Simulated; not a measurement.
Input file:

```yaml
crystal:
  periodic: [false, false, false]
  atoms:
    - {symbol: Ga, position_ang: [0.000000, 0.000000, 0.260700]}
    - {symbol: Li, position_ang: [0.000000, 0.000000, -2.086500]}
    - {symbol: H, position_ang: [0.000000, 0.000000, 1.825800]}
basis:
  gaussian: {orbitals: def2-SVPD}
magnetization: {spin_polarized: false, initial_magnetization: 3}
correlation: {method: mp2, electrons: outside_noble_gas}
accuracy: high
```

```sh
$ dft run in.yaml --threads 1 --pin off --events-out ev --progress --plain --max-ram 2393MiB
```

(1) Roughly how long does this take on 1 thread of Intel Xeon, shared host, and how much host memory?

```
1064 factors; integrals over basis functions are off by at most 4.3e-9 eV
mean field evaluation 1: about -52542.1866 eV, gradient 6.3e0 eV
mean field evaluation 2: about -52542.2108 eV, gradient 6.4e0 eV
mean field evaluation 4: about -52543.1411 eV, gradient 2.1e0 eV
mean field evaluation 8: about -52543.2781 eV, gradient 1.9e-1 eV
mean field evaluation 16: about -52543.2787 eV, gradient 5.1e-9 eV
mean field -52543.27874312 eV, -1930.9298786961 hartree, gradient 1.5e-8 eV, S^2 3.750000; 0 other end points of the search recorded, 0 dependent functions left out
15 core orbitals not correlated: weight in the atoms' cores, before any rotation towards them, 0.998 or more for the frozen orbitals, at most 0.001 for the correlated occupied ones
reference -52543.27874312 eV, -1930.9298786961 hartree; 4, 1 occupied and 39, 42 virtual orbitals, 1064 factors
second order -1.19540047 eV of doubles, -0.00795493 eV of singles
Total energy: -52544.48209851 eV, -1930.9741011912 hartree
```

Results:

(1) 1.2 s wall and 0.17 GiB.
